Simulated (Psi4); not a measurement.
# M06-2X/def2-SVP run of C3H8S (1-propanethiol)

Aim: the vertical singlet–triplet gap of C3H8S (1-propanethiol) at M06-2X/def2-SVP, from 2 runs. 

The calculation is run with Psi4 1.11.

1 further run of the same task is left out (set aside as unsound or not needed).

## Step 1: The system as given

The species is C3H8S (12 atoms), meant as a singlet with charge 0. As SMILES, `CCCS`. Geometry: relaxed at PBE0-D4/def2-TZVP. This is one conformer, not always the lowest.

Bond lengths: C1–C2 1.517 Å, C2–C3 1.519 Å, C3–S4 1.814 Å, C1–H5 1.094 Å, C1–H6 1.092 Å, C1–H7 1.092 Å, C2–H8 1.097 Å, C2–H9 1.094 Å, C3–H10 1.092 Å, C3–H11 1.093 Å, S4–H12 1.342 Å. Some angles: C1–C2–C3 113.9°, C2–C3–S4 115.3°, C1–C2–H8 109.5°, C1–C2–H9 109.9°, C3–C2–H8 107.6°, C3–C2–H9 109.0°, C2–C1–H5 111.2°, C2–C1–H6 111.2°, C2–C1–H7 111.1°, C2–C3–H10 110.3°.

## Step 2: Energy and gradient at M06-2X/def2-SVP

The input, job.inp:

```
memory 1600 MB

molecule {
  0 1
  C     -1.283300    -0.379200    -0.272800
  C      0.045200    -0.724800     0.373600
  C      1.180600     0.206600    -0.015700
  S      1.010700     1.918500     0.559900
  H     -1.199600    -0.359800    -1.363700
  H     -1.640700     0.599300     0.056300
  H     -2.049500    -1.112000    -0.012100
  H      0.337600    -1.742000     0.086700
  H     -0.058900    -0.723300     1.462800
  H      2.117600    -0.129200     0.434600
  H      1.332400     0.212800    -1.097800
  H      0.025600     2.287900    -0.272500
  units angstrom
  symmetry c1
}

set {
  basis def2-SVP
  reference rks
  puream true
  e_convergence 1e-09
  d_convergence 1e-08
  scf_type pk
  dft_radial_points 99
  dft_spherical_points 590
}

e_tot, wfn = gradient("m06-2x", return_wfn=True)
oeprop(wfn, "QUADRUPOLE", "WIBERG_LOWDIN_INDICES", "DIPOLE")
print_variables()
```

Command:

```bash
$ psi4 job.inp job.out -n 1
```

job.out:

```text
Psi4 1.11 release

gradient() will perform analytic gradient computation.

   => Loading Basis Set <=

    Name: DEF2-SVP
    Role: ORBITAL
    Keyword: BASIS

         ---------------------------------------------------------
                                   SCF
                              RKS Reference
                        1 Threads,   1525 MiB Core
         ---------------------------------------------------------

  ==> Geometry <==

    Molecular point group: c1
    Full point group: C1

    Geometry (in Angstrom), charge = 0, multiplicity = 1:

       Center              X                  Y                   Z               Mass
    ------------   -----------------  -----------------  -----------------  -----------------
         C           -1.684166952375    -1.031478181588    -0.512311004418    12.000000000000
         C           -0.355666952375    -1.377078181588     0.134088995582    12.000000000000
         C            0.779733047625    -0.445678181588    -0.255211004418    12.000000000000
[... 8 lines of this table left out ...]
         H           -0.375266952375     1.635621818412    -0.512011004418     1.007825032230

  Running in c1 symmetry.

  Rotational constants: A =      0.39125  B =      0.10802  C =      0.09315 [cm^-1]
  Rotational constants: A =  11729.32184  B =   3238.21006  C =   2792.57855 [MHz]
  Nuclear repulsion =  167.166507708797212

  Charge       = 0
  Multiplicity = 1
  Electrons    = 42
  Nalpha       = 21
  Nbeta        = 21

  ==> Algorithm <==

  SCF Algorithm Type is PK.
  DIIS enabled.
  MOM disabled.
  Fractional occupation disabled.
  Guess Type is SAD.
  Energy threshold   = 1.00e-09
  Density threshold  = 1.00e-08
  Integral threshold = 1.00e-12

  ==> Primary Basis <==

  Basis Set: DEF2-SVP
    Blend: DEF2-SVP
    Number of shells: 50
    Number of basis functions: 100
    Number of Cartesian functions: 104
    Spherical Harmonics?: true
    Max angular momentum: 2

  ==> DFT Potential <==

   => LibXC <=

    Version 7.1.2

   => Composite Functional: M06-2X <=

    Deriv               =              1
    GGA                 =           TRUE
    Meta                =           TRUE

    Exchange Hybrid     =           TRUE
    MP2 Hybrid          =          FALSE

   => Exchange Functionals <=

    1.0000   XC_HYB_MGGA_X_M06_2X

   => Exact (HF) Exchange <=

    0.5400               HF

   => Correlation Functionals <=

    1.0000   XC_MGGA_C_M06_2X

   => LibXC Density Thresholds  <==

    XC_MGGA_C_M06_2X:  1.00E-12
    XC_HYB_MGGA_X_M06_2X:  1.00E-15

   => Molecular Quadrature <=

    Radial Scheme          =       TREUTLER
    Pruning Scheme         =           NONE
    Nuclear Scheme         =       TREUTLER

    Blocking Scheme        =         OCTREE
    BS radius alpha        =              1
    Pruning alpha          =              1
    Radial Points          =             99
    Spherical Points       =            590
    Total Points           =         653148
    Total Blocks           =           4629
    Max Points             =            256
    Max Functions          =             99
    Weights Tolerance      =       1.00E-15

  ==> Integral Setup <==

  Using in-core PK algorithm.
   Calculation information:
      Number of atoms:                  12
      Number of AO shells:              50
      Number of primitives:             94
      Number of atomic orbitals:       104
      Number of basis functions:       100

      Integral cutoff                 1.00e-12
      Number of threads:                 1

  Performing in-core PK
  Using 25507550 doubles for integral storage.
  We computed 773338 shell quartets total.
  Whereas there are 813450 unique shell quartets.

  ==> DiskJK: Disk-Based J/K Matrices <==

    J tasked:                  Yes
    K tasked:                  Yes
    wK tasked:                  No
    Memory [MiB]:              762
    Schwarz Cutoff:          1E-12

  Cached 9.1% of DFT collocation blocks in 0.357 [GiB].

  Minimum eigenvalue in the overlap matrix is 2.7483194727E-03.
  Reciprocal condition number of the overlap matrix is 4.3344269127E-04.
    Using symmetric orthogonalization.

  ==> Pre-Iterations <==

  SCF Guess: Superposition of Atomic Densities via on-the-fly atomic UHF (no occupation information).

   -------------------------
    Irrep   Nso     Nmo
   -------------------------
     A        100     100
   -------------------------
    Total     100     100
   -------------------------

  ==> Iterations <==

                        Total Energy        Delta E     RMS |[F,P]|

   @RKS iter SAD:  -516.67414744364100   -5.16674e+02   0.00000e+00
   @RKS iter   1:  -516.80241729513841   -1.28270e-01   6.27945e-03 DIIS/ADIIS
   @RKS iter   2:  -516.84867921091404   -4.62619e-02   5.68806e-03 DIIS/ADIIS
   @RKS iter   3:  -517.02328355208101   -1.74604e-01   5.05933e-04 DIIS/ADIIS
   @RKS iter   4:  -517.02454736628397   -1.26381e-03   1.77842e-04 DIIS/ADIIS
   @RKS iter   5:  -517.02471346768164   -1.66101e-04   5.20750e-05 DIIS
   @RKS iter   6:  -517.02472742474731   -1.39571e-05   8.20711e-06 DIIS
   @RKS iter   7:  -517.02472780202038   -3.77273e-07   2.23623e-06 DIIS
   @RKS iter   8:  -517.02472783131964   -2.92993e-08   4.92234e-07 DIIS
   @RKS iter   9:  -517.02472783266830   -1.34867e-09   1.67132e-07 DIIS
   @RKS iter  10:  -517.02472783281405   -1.45747e-10   2.68876e-08 DIIS
   @RKS iter  11:  -517.02472783281803   -3.97904e-12   4.81773e-09 DIIS
  Energy and wave function converged.

  ==> Post-Iterations <==

   Electrons on quadrature grid:
      Ntotal   =   42.0000021803 ; deviation = 2.180e-06

    Orbital Energies [Eh]
    ---------------------

    Doubly Occupied:

       1A    -89.883829     2A    -10.578127     3A    -10.552917
       4A    -10.544638     5A     -8.249014     6A     -6.172385
       7A     -6.169999     8A     -6.165421     9A     -0.903300
      10A     -0.821770    11A     -0.738940    12A     -0.653026
      13A     -0.542841    14A     -0.524413    15A     -0.480186
      16A     -0.467030    17A     -0.421946    18A     -0.407640
      19A     -0.399332    20A     -0.371488    21A     -0.287059

    Virtual:

      22A      0.073414    23A      0.108499    24A      0.118633
      25A      0.139868    26A      0.145039    27A      0.173708
      28A      0.182308    29A      0.191828    30A      0.196650
[... 22 lines of this table left out ...]
      97A      2.948346    98A      2.989819    99A      3.051711
     100A      3.081864

    Final Occupation by Irrep:
              A
    DOCC [    21 ]
    NA   [    21 ]
    NB   [    21 ]

  @RKS Final Energy:  -517.02472783281803

   => Energetics <=

    Nuclear Repulsion Energy =            167.1665077087972122
    One-Electron Energy =               -1040.3027760855120505
    Two-Electron Energy =                 377.5367103124016239
    DFT Exchange-Correlation Energy =     -21.4251697685048157
    Empirical Dispersion Energy =           0.0000000000000000
    VV10 Nonlocal Energy =                  0.0000000000000000
    Total Energy =                       -517.0247278328180300

Computation Completed

Properties will be evaluated at   0.000000,   0.000000,   0.000000 [a0]

Properties computed using the SCF density matrix

 Multipole Moments:

 ------------------------------------------------------------------------------------
     Multipole            Electronic (a.u.)      Nuclear  (a.u.)        Total (a.u.)
 ------------------------------------------------------------------------------------

 L = 1.  Multiply by 2.5417464519 to convert [e a0] to [Debye]
 Dipole X            :          3.8408081           -4.0548080           -0.2139999
 Dipole Y            :          5.2976032           -5.7643896           -0.4667864
 Dipole Z            :          2.0823287           -2.4493915           -0.3670629
 Magnitude           :                                                    0.6312057

 ------------------------------------------------------------------------------------

	total time  =         53 seconds =       0.88 minutes

         ------------------------------------------------------------
                                   SCF GRAD
         ------------------------------------------------------------

  ==> Geometry <==

    Molecular point group: c1
    Full point group: C1

    Geometry (in Angstrom), charge = 0, multiplicity = 1:

       Center              X                  Y                   Z               Mass
    ------------   -----------------  -----------------  -----------------  -----------------
         C           -1.684166952375    -1.031478181588    -0.512311004418    12.000000000000
         C           -0.355666952375    -1.377078181588     0.134088995582    12.000000000000
         C            0.779733047625    -0.445678181588    -0.255211004418    12.000000000000
[... 8 lines of this table left out ...]
         H           -0.375266952375     1.635621818412    -0.512011004418     1.007825032230

  Nuclear repulsion =  167.166507708797212

  ==> Basis Set <==

  Basis Set: DEF2-SVP
    Blend: DEF2-SVP
    Number of shells: 50
    Number of basis functions: 100
    Number of Cartesian functions: 104
    Spherical Harmonics?: true
    Max angular momentum: 2

  ==> DirectJKGrad: Integral-Direct SCF Gradients <==

    Gradient:                    1
    J tasked:                  Yes
    K tasked:                  Yes
    wK tasked:                  No
    Integrals threads:           1
    Schwarz Cutoff:          1E-12

  ==> DFT Potential <==

   => LibXC <=

    Version 7.1.2

   => Composite Functional: M06-2X <=

    Deriv               =              1
    GGA                 =           TRUE
    Meta                =           TRUE

    Exchange Hybrid     =           TRUE
    MP2 Hybrid          =          FALSE

   => Exchange Functionals <=

    1.0000   XC_HYB_MGGA_X_M06_2X

   => Exact (HF) Exchange <=

    0.5400               HF

   => Correlation Functionals <=

    1.0000   XC_MGGA_C_M06_2X

   => LibXC Density Thresholds  <==

    XC_MGGA_C_M06_2X:  1.00E-12
    XC_HYB_MGGA_X_M06_2X:  1.00E-15

   => Molecular Quadrature <=

    Radial Scheme          =       TREUTLER
    Pruning Scheme         =           NONE
    Nuclear Scheme         =       TREUTLER

    Blocking Scheme        =         OCTREE
    BS radius alpha        =              1
    Pruning alpha          =              1
    Radial Points          =             99
    Spherical Points       =            590
    Total Points           =         653148
    Total Blocks           =           4629
    Max Points             =            256
    Max Functions          =             99
    Weights Tolerance      =       1.00E-15

  -Total Gradient:
     Atom            X                  Y                   Z
    ------   -----------------  -----------------  -----------------
       1       -0.000777581885     0.000523227763    -0.000454901960
       2       -0.000011493630    -0.000307117151     0.001504456245
       3        0.001159766991     0.000237509803    -0.000732617242
[... 8 lines of this table left out ...]
      12        0.001736072106    -0.000436721942     0.001913542262

	total time  =          8 seconds =       0.13 minutes

Properties will be evaluated at   0.000000,   0.000000,   0.000000 [a0]
OEProp: No title given, name of density matrix used for the following properties is 'SCF density'

 Multipole Moments:

 ------------------------------------------------------------------------------------
     Multipole            Electronic (a.u.)      Nuclear  (a.u.)        Total (a.u.)
 ------------------------------------------------------------------------------------

 L = 1.  Multiply by 2.5417464519 to convert [e a0] to [Debye]
 Dipole X            :          3.8408081           -4.0548080           -0.2139999
 Dipole Y            :          5.2976032           -5.7643896           -0.4667864
 Dipole Z            :          2.0823287           -2.4493915           -0.3670629
 Magnitude           :                                                    0.6312057

 L = 2.  Multiply by 1.3450342976 to convert [e a0^2] to [Debye ang]
 Quadrupole XX       :       -183.6222562          158.1291619          -25.4930943
 Quadrupole XY       :       -102.0526606          100.3536890           -1.6989716
 Quadrupole XZ       :        -32.2636291           32.5250074            0.2613783
[... 5 lines of this table left out ...]
 Traceless ZZ        :        100.0935334         -100.1661802           -0.0726468

 ------------------------------------------------------------------------------------

  Wiberg Bond Indices using Orthogonal Lowdin Orbitals:

  Irrep: 1 Size: 12 x 12

                 1                   2                   3                   4                   5

    1     0.00000000000000     1.06185193995648     0.04994513904490     0.01188971211503     0.96105067128302
    2     1.06185193995648     0.00000000000000     1.06149140699644     0.06436809448047     0.03903750877485
    3     0.04994513904490     1.06149140699644     0.00000000000000     1.14655303899177     0.00597888130930
[... 8 lines of this table left out ...]
   12     0.00424219827261     0.00262066781986     0.02963247149512     1.07478449859280     0.00012364340910

                 6                   7                   8                   9                  10

    1     0.95843130008561     0.95833521420111     0.03996258426762     0.03957182114558     0.01086909130743
    2     0.04001192609485     0.04286941050634     0.93058534204097     0.93695314584973     0.04380134698229
    3     0.00459042275510     0.01176164890657     0.04390212478550     0.04068258637957     0.95283887855504
[... 8 lines of this table left out ...]
   12     0.00493530117396     0.00049396455079     0.00042391111489     0.00029466637928     0.00919511773021

                11                  12

    1     0.00595454264386     0.00424219827261
    2     0.04124554638546     0.00262066781986
    3     0.95459004599843     0.02963247149512
[... 8 lines of this table left out ...]
   12     0.00423900904191     0.00000000000000

  Atomic Valences:

 #  #
 Irrep: 1
      1:    4.102104214323277
      2:    4.264836335887739
      3:    4.301966645217741
      4:    2.428695447588852
      5:    1.091193770664604
      6:    1.106539331910013
      7:    1.088916516507554
      8:    1.094358400181796
      9:    1.099703625172584
     10:    1.100397222636608
     11:    1.101707022434575
     12:    1.130985449580532

  Variable Map:
  ----------------------------------------------------------------------------
  "CURRENT ENERGY"              =>    -517.024727832818
  "CURRENT REFERENCE ENERGY"    =>    -517.024727832818
  "DD SOLVATION ENERGY"         =>       0.000000000000
  "DFT FUNCTIONAL TOTAL ENERGY" =>    -517.024727832818
  "DFT TOTAL ENERGY"            =>    -517.024727832818
  "DFT VV10 ENERGY"             =>       0.000000000000
  "DFT XC ENERGY"               =>     -21.425169768505
  "GRID ELECTRONS ALPHA"        =>      21.000001090165
  "GRID ELECTRONS BETA"         =>      21.000001090165
  "GRID ELECTRONS TOTAL"        =>      42.000002180329
  "NUCLEAR REPULSION ENERGY"    =>     167.166507708797
  "ONE-ELECTRON ENERGY"         =>   -1040.302776085512
  "PCM POLARIZATION ENERGY"     =>       0.000000000000
  "PE ENERGY"                   =>       0.000000000000
  "SCF ITERATION ENERGY"        =>    -517.024727832818
  "SCF ITERATIONS"              =>      11.000000000000
  "SCF TOTAL ENERGY"            =>    -517.024727832818
  "TWO-ELECTRON ENERGY"         =>     377.536710312402
  "XC GRID RADIAL POINTS"       =>      99.000000000000
  "XC GRID SPHERICAL POINTS"    =>     590.000000000000
  "XC GRID TOTAL POINTS"        =>  653148.000000000000

  Array Variable Map:
  ----------------------------------------------------------------------------
  "CURRENT DIPOLE"              =>      -0.213999876450 ... -0.367062856731 1 by 3
  "CURRENT GRADIENT"            =>      -0.000777581885 ... 0.001913542262 12 by 3
  "DFT TOTAL GRADIENT"          =>      -0.000777581885 ... 0.001913542262 12 by 3
  "DIPOLE"                      =>      -0.213999876450 ... -0.367062856731 1 by 3
  "QUADRUPOLE"                  =>     -25.493094324480 ... -25.622162863802 1 by 6
  "SCF DIPOLE"                  =>      -0.213999876450 ... -0.367062856731 1 by 3
  "SCF TOTAL ENERGIES"          =>    -516.674147443641 ... -517.024727832818 1 by 12
  "SCF TOTAL GRADIENT"          =>      -0.000777581885 ... 0.001913542262 12 by 3

    Psi4 run time: 0:01:01.11
```

It took 62 s on 1 thread of Intel Xeon Platinum 8488C (Sapphire Rapids), shared host; peak memory 0.81 GiB.

[end of part 1 of 2]
